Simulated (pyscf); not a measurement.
**Four-centre exchange: Cl–In [singlet] + hydrogen chloride (HCl) -> Cl–In [singlet] + hydrogen chloride (HCl)**

Gas phase, singlet surface, charge 0. Bonds broken: In1–Cl3, Cl2–H4. Bonds formed: In1–Cl2, Cl3–H4. PySCF, gas phase, ωB97X-D3(BJ)/def2-SVP geometries. MP2 and CC: frozen core, UHF for open shells. ΔMP2 is the change of the MP2 total energy from the triple- to the quadruple-zeta basis.

Transition state (Å):

```xyz
4

In     1.3272    -1.9298     0.1249
Cl    -0.4733    -0.2919     1.3081
Cl    -0.8143    -1.4878    -1.4700
H     -0.9237    -0.7425    -0.1105
```

One imaginary mode, 410i cm⁻¹; descent along it reached the two sides named, in the forms told below.

```csv
bond,change,reactant side (Å),saddle,product side
In1–Cl3,breaks,2.487,2.7,3.2
Cl2–H4,breaks,1.310,1.555,2.181
In1–Cl2,forms,3.2,2.7,2.487
Cl3–H4,forms,2.185,1.554,1.310
```

Electronic energies relative to the separated reactants (eV):

| level | barrier | reaction energy | reverse barrier |
|---|---|---|---|
| ωB97X-D3(BJ)/def2-TZVP | -0.16 | 0.00 | -0.16 |
| PBE/def2-TZVP | -0.31 | 0.00 | -0.31 |
| r²SCAN/def2-TZVP | -0.29 | 0.00 | -0.29 |
| B3LYP-D3(BJ)/def2-TZVP | -0.18 | 0.00 | -0.18 |
| PBE0-D3(BJ)/def2-TZVP | -0.24 | 0.00 | -0.24 |
| M06-2X/def2-TZVP | -0.14 | 0.00 | -0.14 |
| ωB97M-D3(BJ)/def2-TZVP | -0.05 | 0.00 | -0.05 |
| HF/def2-TZVP | 0.55 | 0.00 | 0.55 |
| MP2/def2-QZVPP | -0.19 | 0.00 | -0.19 |
| CCSD/def2-TZVPP | 0.12 | 0.00 | 0.12 |
| CCSD(T)/def2-TZVPP | 0.01 | 0.00 | 0.01 |
| CCSD(T)/def2-TZVPP + ΔMP2(QZVPP) | -0.05 | 0.00 | -0.05 |

With CCSD(T)/def2-TZVPP + ΔMP2(QZVPP) energies and thermal terms (ideal gas, 1 atm, RRHO with modes under 100 cm⁻¹ raised to 100, one conformer, R ln 2 for chiral ones without a mode under 150 cm⁻¹), in eV:

| T (K) | ΔH‡ | ΔG‡ | ΔH | ΔG |
|---|---|---|---|---|
| 298 | -0.14 | 0.27 | 0.00 | 0.00 |
| 600 | -0.14 | 0.68 | 0.00 | 0.00 |
| 900 | -0.13 | 1.09 | 0.00 | 0.00 |
| 1200 | -0.12 | 1.50 | 0.00 | 0.00 |

On the reactant side the descent ends in a bound adduct, 0.37 eV under the separated species and 0.21 eV under the saddle at ωB97X-D3(BJ)/def2-TZVP. On the product side the descent ends in a bound adduct, 0.37 eV under the separated species and 0.21 eV under the saddle at ωB97X-D3(BJ)/def2-TZVP. At ωB97X-D3(BJ), PBE, r²SCAN, B3LYP-D3(BJ), PBE0-D3(BJ), M06-2X, ωB97M-D3(BJ), MP2, CCSD(T) + ΔMP2 (not CCSD(T)/def2-TZVPP alone) the saddle lies under the separated reactants, which points to a path from their complex (located at ωB97X-D3(BJ) alone). At ωB97X-D3(BJ), PBE, r²SCAN, B3LYP-D3(BJ), PBE0-D3(BJ), M06-2X, ωB97M-D3(BJ), MP2, CCSD(T) + ΔMP2 (not CCSD(T)/def2-TZVPP alone) the saddle lies under the separated products, which points to a path from their complex (located at ωB97X-D3(BJ) alone). One saddle was located; it need not be the lowest between these sides. The CCSD(T) − MP2 part came from the unnamed code, without density fitting, on the same reference. The frozen core leaves the outer d or s,p core shells of the metals and heavy elements correlated in the MP2 and CC values, and def2-TZVPP describes them poorly, which can shift differences by a few kcal/mol. Elements past Kr carry the def2 core potentials, without spin-orbit coupling.
